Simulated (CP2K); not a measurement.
**BNH4 (SMILES BN): PBE0/TZV2P-MOLOPT-PBE0-GTH (core potential)**

What is the vertical ionisation energy of BNH4 at PBE0/TZV2P-MOLOPT-PBE0-GTH (core potential)? 

The calculation is run with CP2K 2026.2.

## (1) The structure to begin with

BNH4: 6 atoms, total charge 0, spin state singlet. SMILES: `BN`. The shape is that of a PBE0-D4/def2-TZVP optimisation.

Bond lengths: B1–N2 1.385 Å, B1–H3 1.197 Å, B1–H4 1.197 Å, N2–H5 1.006 Å, N2–H6 1.006 Å. Angles: B1–N2–H5 123.2°, B1–N2–H6 123.2°, N2–B1–H3 119.0°, N2–B1–H4 119.0°, H5–N2–H6 113.5°, H3–B1–H4 122.0°.

## (2) The energy at PBE0/TZV2P-MOLOPT-PBE0-GTH (core potential)

Input file mol.inp:

```
&GLOBAL
  PROJECT mol
  RUN_TYPE ENERGY
  PRINT_LEVEL MEDIUM
&END GLOBAL

&FORCE_EVAL
  METHOD Quickstep
  &DFT
    BASIS_SET_FILE_NAME BASIS_MOLOPT_UZH
    BASIS_SET_FILE_NAME BASIS_ADMM_UZH
    POTENTIAL_FILE_NAME POTENTIAL_UZH
    &QS
      METHOD GPW
      EPS_DEFAULT 1.0E-10
    &END QS
    &MGRID
      CUTOFF 400
      REL_CUTOFF 50
      NGRIDS 4
    &END MGRID
    &POISSON
      PERIODIC NONE
      POISSON_SOLVER MULTIPOLE
    &END POISSON
    &SCF
      SCF_GUESS ATOMIC
      EPS_SCF 1.0E-06
      MAX_SCF 50
      &OT
        MINIMIZER DIIS
        PRECONDITIONER FULL_ALL
      &END OT
      &OUTER_SCF
        EPS_SCF 1.0E-06
        MAX_SCF 8
      &END OUTER_SCF
    &END SCF
    &XC
      &XC_FUNCTIONAL
        &PBE
          SCALE_X 0.75
          SCALE_C 1.0
        &END PBE
      &END XC_FUNCTIONAL
      &HF
        FRACTION 0.25
        &SCREENING
          EPS_SCHWARZ 1.0E-09
        &END SCREENING
        &MEMORY
          MAX_MEMORY 1050
        &END MEMORY
      &END HF
    &END XC
    &AUXILIARY_DENSITY_MATRIX_METHOD
      ADMM_TYPE ADMMS
      EXCH_CORRECTION_FUNC PBEX
    &END AUXILIARY_DENSITY_MATRIX_METHOD
    &PRINT
      &MOMENTS
        PERIODIC F
        REFERENCE COM
        MAX_MOMENT 1
      &END MOMENTS
      &MO_CUBES
        NLUMO 1
        NHOMO -1
        WRITE_CUBE F
      &END MO_CUBES
      &HIRSHFELD OFF
      &END HIRSHFELD
    &END PRINT
  &END DFT
  &SUBSYS
    &CELL
      ABC 8.3 9.7 8.9
      PERIODIC NONE
    &END CELL
    &COORD
      B     -0.128200    -0.679600    -0.025600
      N      0.146100     0.677400     0.010800
      H      0.225800    -1.368000     0.887500
      H     -0.712000    -1.128700    -0.969200
      H     -0.121600     1.313700    -0.720800
      H      0.632000     1.121400     0.771300
    &END COORD
    &TOPOLOGY
      &CENTER_COORDINATES
      &END CENTER_COORDINATES
    &END TOPOLOGY
    &KIND B
      BASIS_SET ORB TZV2P-MOLOPT-PBE0-GTH-q3
      BASIS_SET AUX_FIT admm-tzp-q3
      POTENTIAL GTH-PBE0-q3
    &END KIND
    &KIND N
      BASIS_SET ORB TZV2P-MOLOPT-PBE0-GTH-q5
      BASIS_SET AUX_FIT admm-tzp-q5
      POTENTIAL GTH-PBE0-q5
    &END KIND
    &KIND H
      BASIS_SET ORB TZV2P-MOLOPT-PBE0-GTH-q1
      BASIS_SET AUX_FIT admm-tzp-q1
      POTENTIAL GTH-PBE0-q1
    &END KIND
  &END SUBSYS
&END FORCE_EVAL
```

The run is started by

```bash
$ OMP_NUM_THREADS=1 cp2k.psmp -i mol.inp > mol.out 2>&1
```

Output (excerpt; [...] marks lines left out):

```text
CP2K| version string:                                       CP2K version 2026.2
[...]
 GLOBAL| Method name                                                        CP2K
[...]
 GLOBAL| Run type                                                         ENERGY
[...]
 DFT| Spin restricted Kohn-Sham (RKS) calculation                            RKS
 DFT| Multiplicity                                                             1
[...]
 DFT| Charge                                                                   0
[...]
 FUNCTIONAL| PBE:
 QS| Method:                                                                 GPW
[...]
 QS| Density cutoff [a.u.]:                                                200.0
[...]
 QS| Relative density cutoff [a.u.]:                                        25.0
[...]
                             - Atoms:                                          6
[...]
                             - Spherical basis functions:                    114
[...]
 Number of electrons:                                                         12
[...]
     1 OT DIIS     0.15E+00    2.4     0.19725962       -13.8140035820 -1.38E+01
[...]
    18 OT DIIS     0.15E+00    1.6     0.00000062       -15.1692696563 -5.32E-11
  *** SCF run converged in    18 steps ***
[...]
  Overlap energy of the core charge distribution:               0.00000202408056
  Self energy of the core charge distribution:                -36.78572788788088
  Core Hamiltonian energy:                                     11.39881290193496
  Hartree energy:                                              15.25376617992588
  Exchange-correlation energy:                                 -3.87199067373103
  Hartree-Fock Exchange energy:                                -1.16413220059266
  Total energy:                                               -15.16926965626316
[...]
                     Mulliken Population Analysis
 #  Atom  Element  Kind  Atomic population                           Net charge
       1     B        1          2.953623                              0.046377
       2     N        2          5.136222                             -0.136222
       3     H        3          1.050016                             -0.050016
       4     H        3          1.049762                             -0.049762
       5     H        3          0.905110                              0.094890
       6     H        3          0.905266                              0.094734
 # Total charge                             12.000000                 -0.000000
[...]
  Dipole moment [Debye]
    X=  0.3842810E+00 Y=  0.1897173E+01 Z=  0.5000037E-01  Total=      1.9363463
[...]
 WARNING : did not converge in ot_eigensolver
 number of iterations          299  exceeded maximum
 current gradient / target gradient   1.1762644462967439E-003  /    1.0000000000000001E-005
[...]
 HOMO - LUMO gap [eV] :    8.869646
 ENERGY| Total FORCE_EVAL ( QS ) energy [hartree]            -15.169269656263161
[...]
```

Wall time 33 s (1 thread of Arm Neoverse V1, shared host); peak memory 0.68 GiB.

## (3) The doublet cation at the same level

Input file qs.inp:

```
&GLOBAL
 PROJECT qs
 RUN_TYPE ENERGY
 PRINT_LEVEL MEDIUM
&END GLOBAL

&FORCE_EVAL
 METHOD Quickstep
 &DFT
  BASIS_SET_FILE_NAME BASIS_MOLOPT_UZH
  BASIS_SET_FILE_NAME BASIS_ADMM_UZH
  POTENTIAL_FILE_NAME POTENTIAL_UZH
  CHARGE 1
  MULTIPLICITY 2
  UNRESTRICTED_KOHN_SHAM T
  &QS
   METHOD GPW
   EPS_DEFAULT 1.0E-10
  &END QS
  &MGRID
   CUTOFF 400
   REL_CUTOFF 50
   NGRIDS 4
  &END MGRID
  &POISSON
   PERIODIC NONE
   POISSON_SOLVER MULTIPOLE
  &END POISSON
  &SCF
   SCF_GUESS ATOMIC
   EPS_SCF 1.0E-06
   MAX_SCF 30
   &OT ON
    MINIMIZER DIIS
    PRECONDITIONER FULL_ALL
   &END OT
   &OUTER_SCF
    EPS_SCF 1.0E-06
    MAX_SCF 10
   &END OUTER_SCF
  &END SCF
  &XC
   &XC_FUNCTIONAL
    &PBE
     SCALE_X 0.75
     SCALE_C 1.0
    &END PBE
   &END XC_FUNCTIONAL
   &HF
    FRACTION 0.25
    &SCREENING
     EPS_SCHWARZ 1.0E-09
     SCREEN_ON_INITIAL_P F
    &END SCREENING
    &INTERACTION_POTENTIAL
     POTENTIAL_TYPE COULOMB
    &END INTERACTION_POTENTIAL
    &MEMORY
     MAX_MEMORY 1050
    &END MEMORY
   &END HF
  &END XC
  &AUXILIARY_DENSITY_MATRIX_METHOD
   ADMM_TYPE ADMMS
   EXCH_CORRECTION_FUNC PBEX
  &END AUXILIARY_DENSITY_MATRIX_METHOD
  &PRINT
   &MOMENTS
    PERIODIC F
    REFERENCE COM
    MAX_MOMENT 1
   &END MOMENTS
   &MO_CUBES
    NLUMO 1
    NHOMO -1
    WRITE_CUBE F
   &END MO_CUBES
   &HIRSHFELD OFF
   &END HIRSHFELD
  &END PRINT
 &END DFT
 &SUBSYS
  &CELL
   ABC [angstrom] 8.3 9.7 8.9
   PERIODIC NONE
  &END CELL
  &COORD
   SCALED T
   B    0.48937349   0.43273711   0.50171348
   N    0.52242169   0.57263402   0.50580337
   H    0.53202410   0.36176804   0.60430899
   H    0.41903614   0.38643814   0.39569101
   H    0.49016867   0.63823196   0.42360112
   H    0.58096386   0.61840722   0.59125281
  &END COORD
  &KIND B
   BASIS_SET ORB TZV2P-MOLOPT-PBE0-GTH-q3
   BASIS_SET AUX_FIT admm-tzp-q3
   POTENTIAL GTH-PBE0-q3
  &END KIND
  &KIND N
   BASIS_SET ORB TZV2P-MOLOPT-PBE0-GTH-q5
   BASIS_SET AUX_FIT admm-tzp-q5
   POTENTIAL GTH-PBE0-q5
  &END KIND
  &KIND H
   BASIS_SET ORB TZV2P-MOLOPT-PBE0-GTH-q1
   BASIS_SET AUX_FIT admm-tzp-q1
   POTENTIAL GTH-PBE0-q1
  &END KIND
 &END SUBSYS
&END FORCE_EVAL
```

The run is started by

```bash
$ OMP_NUM_THREADS=1 cp2k.psmp -i qs.inp -o qs.out
```

Output (excerpt; [...] marks lines left out):

```text
CP2K| version string:                                       CP2K version 2026.2
[...]
 GLOBAL| Method name                                                        CP2K
[...]
 GLOBAL| Run type                                                         ENERGY
[...]
 DFT| Spin unrestricted (spin-polarized) Kohn-Sham calculation               UKS
 DFT| Multiplicity                                                             2
[...]
 DFT| Charge                                                                   1
[...]
 FUNCTIONAL| PBE:
 QS| Method:                                                                 GPW
[...]
 QS| Density cutoff [a.u.]:                                                200.0
[...]
 QS| Relative density cutoff [a.u.]:                                        25.0
[...]
                             - Atoms:                                          6
[...]
                             - Spherical basis functions:                    114
[...]
 Number of electrons:                                                          6
[...]
     1 OT DIIS     0.15E+00    4.9     0.09964462       -13.3946537279 -1.34E+01
[...]
     9 OT DIIS     0.15E+00    4.1     0.00000060       -14.7576209585 -5.10E-10
  *** SCF run converged in     9 steps ***
[...]
  Overlap energy of the core charge distribution:               0.00000202407936
  Self energy of the core charge distribution:                -36.78572788788088
  Core Hamiltonian energy:                                     11.19622133156063
  Hartree energy:                                              15.59775897459609
  Exchange-correlation energy:                                 -3.65642403165316
  Hartree-Fock Exchange energy:                                -1.10945136919720
  Total energy:                                               -14.75762095849517
[...]
  Dipole moment [Debye]
    X=  0.5432924E+00 Y=  0.2670016E+01 Z=  0.6996765E-01  Total=      2.7256281
[...]
 WARNING : did not converge in ot_eigensolver
 number of iterations          299  exceeded maximum
 current gradient / target gradient   6.9936798524207293E-004  /    1.0000000000000001E-005
[...]
 WARNING : did not converge in ot_eigensolver
 number of iterations          299  exceeded maximum
 current gradient / target gradient   2.6541097898690089E-005  /    1.0000000000000001E-005
[...]
 HOMO - LUMO gap [eV] :    2.383715
 ENERGY| Total FORCE_EVAL ( QS ) energy [hartree]            -14.757620958495167
[...]
```

It took 2.8 min on 1 thread of Arm Neoverse V1, shared host; peak memory 0.89 GiB.

## (4) Summary of results

At PBE0/TZV2P-MOLOPT-PBE0-GTH (core potential):

```
                                          quantity         value
                        singlet BNH4: total energy  -15.16927 Eh
                       singlet BNH4: dipole moment        1.94 D
                         singlet BNH4: HOMO energy      -8.64 eV
                         singlet BNH4: LUMO energy       0.23 eV
                       singlet BNH4: HOMO–LUMO gap       8.87 eV
                      doublet cation: total energy  -14.75762 Eh
doublet cation: HOMO energy (highest over α and β)     -16.11 eV
 doublet cation: LUMO energy (lowest over α and β)     -13.72 eV
                              doublet cation: ⟨S²⟩         0.754
vertical ionisation energy (to the doublet cation)     11.202 eV
```

The vertical ionisation energy comes to 11.20 eV (1081 kJ/mol). The negative HOMO energy of the first species, 8.64 eV, lies 2.56 eV below that difference.
